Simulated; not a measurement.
# Relative stability

Two relaxed structures of C$_{3}$H$_{6}$N (charge +1), singlet (PBE0-D4/def2-TZVP; forces vanish, vibrations not checked).

A:

```xyz
10
angstrom
C -0.9498 0.9208 -0.2503
C -0.7878 -0.2797 0.3189
C 0.4874 -0.8876 0.5576
N 1.6211 -0.2751 0.6046
H -1.6475 -0.8890 0.5725
H -1.9428 1.3160 -0.4301
H -0.1233 1.5362 -0.5927
H 0.5249 -1.9611 0.7276
H 1.6968 0.7301 0.5065
H 2.4837 -0.7833 0.7530
```

B:

```
atom    x (Å)    y (Å)    z (Å)
  C1  -1.2111   0.9076  -0.6092
  C2  -0.4060   0.0252  -0.1113
  C3   0.3796  -0.8901   0.3669
  N4   1.4848  -0.5138   1.2768
  H5   1.3889  -0.9633   2.1926
  H6  -2.1272   1.1816  -0.0940
  H7  -0.9935   1.3906  -1.5575
  H8   0.3172  -1.9520   0.1676
  H9   1.4929   0.4986   1.4236
 H10   2.3964  -0.7831   0.8944
```

Program: an electronic-structure code. Basis: def2-TZVPP. Cores are frozen in the correlated methods. B3LYP uses VWN-RPA correlation.

Task: Which structure is lower at CCSD(T), and by how much? (To be estimated.)

Result: By the calculation: A, by 23.01 kcal/mol (electronic energy, against the other). By their contacts, A is C₃H₆N ([CH2][CH][CH][NH2]), total charge +1 and B is C₃H₆N ([CH2][C][CH][NH3]), total charge +1.

All methods give the same order:

```
   method  E(B) − E(A) (kcal/mol)
   PBE-D4                   22.40
r2SCAN-D4                   23.54
  PBE0-D4                   23.13
 B3LYP-D4                   23.88
  wB97M-V                   22.75
       HF                   27.89
      MP2                   23.05
     CCSD                   22.94
  CCSD(T)                   23.01
```

The T1 diagnostic stays at or below 0.017. The restricted Hartree–Fock reference is unstable towards an unrestricted one at one or more of these structures.

Labels in which every atom is bracketed show which atoms are joined, not bond orders.

For scale, one of the runs: CCSD(T)/def2-TZVPP, 208 basis functions, launched by `dft run in.yaml --threads 2 --pin off --events-out ev --progress --plain --max-ram 4352MiB`. The run took 24 s on 2 CPU threads of an AMD EPYC 9R45 (shared host), with 3 GiB of host memory at its peak.
